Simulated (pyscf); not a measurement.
Optimised with ωB97X-D3(BJ)/def2-SVP in PySCF.

Problem. PBE/def2-TZVP puts the barrier of `[NH3]` + `[AlH3]` → `[NH2][AlH2]` + `[H][H]` (four-centre exchange; singlet surface; H–N, Al–H broken, Al–N, H–H formed) at -3.5 kcal/mol and the reaction energy at -19.5 kcal/mol, from the separated reactants. What do r²SCAN/def2-TZVP, B3LYP-D3(BJ)/def2-TZVP, ωB97M-D3(BJ)/def2-TZVP give on the same structures?

Solution. r²SCAN: ΔE‡ = -4.3 kcal/mol, ΔE = -21.5 kcal/mol; B3LYP-D3(BJ): ΔE‡ = 0.0 kcal/mol, ΔE = -20.3 kcal/mol; ωB97M-D3(BJ): ΔE‡ = 1.2 kcal/mol, ΔE = -19.5 kcal/mol. PBE's barrier lies among them. Its reaction energy matches one of them and lies within 1.9 kcal/mol of the others. On the reactant side the descent ends in an adduct with a Al–N contact (not fully relaxed), 31.9 kcal/mol under the separated species and 31.8 kcal/mol under the saddle at ωB97X-D3(BJ)/def2-TZVP. At PBE, r²SCAN the saddle lies under the separated reactants, which points to a path from their complex (located at ωB97X-D3(BJ) alone). What is counted as formed (Al–N) is already present as a longer contact in the reactant adduct; forming that adduct is a step of its own. At the saddle there is also a short Al–H contact that neither side keeps. One saddle was located; it need not be the lowest between these sides.
